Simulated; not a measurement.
We consider hcp Co, described by PBEsol (PAW).

A perfect cell of 2 atoms has -10185.9880 eV. A cell of 36 sites with one atom taken out, atoms relaxed at the host's volume, has -178252.6025 eV. Energies are extrapolated to zero smearing.

Defect cell: Numerical settings: plane-wave cutoff 500 eV, 5×5×5 k mesh, Fermi–Dirac smearing 0.1 eV, cell of 36 sites, spin-polarised with parallel moments, scalar-relativistic PAW data made under PBE.

Perfect cell: Run with plane-wave cutoff 500 eV, 15×15×10 k mesh (along the axes of the cell as run), Fermi–Dirac smearing 0.1 eV, spin-polarised with parallel moments, scalar-relativistic PAW data made under PBE.

### Question
Work out the vacancy formation energy.

### Answer
E_f = E(35) − 35 × E_bulk per atom = -178252.6025 − 35 × (-10185.9880/2) = 2.19 eV.

The cell is finite, so the vacancy feels its images.

Note: energies are extrapolated to zero smearing, and mesh and cell size move such values by some hundredths of an eV or more.

The program is a quantum-chemistry and plane-wave code.
